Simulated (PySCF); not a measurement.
Homolysis of single bonds, series allenyl-X. Gas-phase values, no solvent. One relaxed conformer stands for each flexible species; it need not be the lowest. Strings in code marks are SMILES.

These are ωB97X-D3(BJ)/def2-TZVP // B3LYP-D3(BJ)/def2-TZVP (PySCF 2.14.0) values and carry that method's errors. 

| species | dipole moment (D) |
|---|---|
| whole molecule (`C=C=C`) | 0.00 |
| radical fragment (`[CH2]C`) | 0.30 |
| radical fragment (`[CH2]C=C=C`) | 0.13 |
| whole molecule (`C=C=CO`) | – |
| radical fragment (`[OH]`) | 1.78 |
| radical fragment (`O=[CH]`) | 1.68 |
| whole molecule (`C=C=C[SiH3]`) | 0.54 |
| whole molecule (`C#CC=C=C`) | 0.78 |
| radical fragment (`[C]#C`) | 0.80 |
| radical fragment (`[GeH3]`) | 0.06 |
| whole molecule (`C=C=C[SeH]`) | – |
| whole molecule (`[N+](C=C=C)#[C-]`) | 3.96 |
